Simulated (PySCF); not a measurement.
All values below come from PBE-D3(BJ)/def2-TZVP // TPSSh-D3(BJ)/def2-TZVP (PySCF). Isolated molecules, 0 K electronic values unless said otherwise. One relaxed conformer stands for a flexible species; it need not be the lowest. Excitations are Tamm–Dancoff values on a coarser integration grid. The basis has no diffuse functions, so Rydberg states are missing or too high.

Reference species (SMILES): `[OH+]=C` (charge +1, multiplicity 1).

The T1 excitation (TDA) is 4.99 eV, the HOMO–LUMO gap is 5.49 eV and the HOMO is -16.86 eV.

Changed species: `[H]/[O+]=C\C(C)C` (C–C–C–O torsion 119°) (X = isopropyl, proton added; the reference has X = H, proton added).

Question: Give the shifts of the T1 excitation (TDA), HOMO–LUMO gap and HOMO.

Answer: the T1 excitation (TDA) falls by 0.72 eV, to 4.27 eV; the HOMO–LUMO gap decreases by 1.08 eV, to 4.41 eV; the HOMO increases by 3.21 eV, to -13.65 eV.
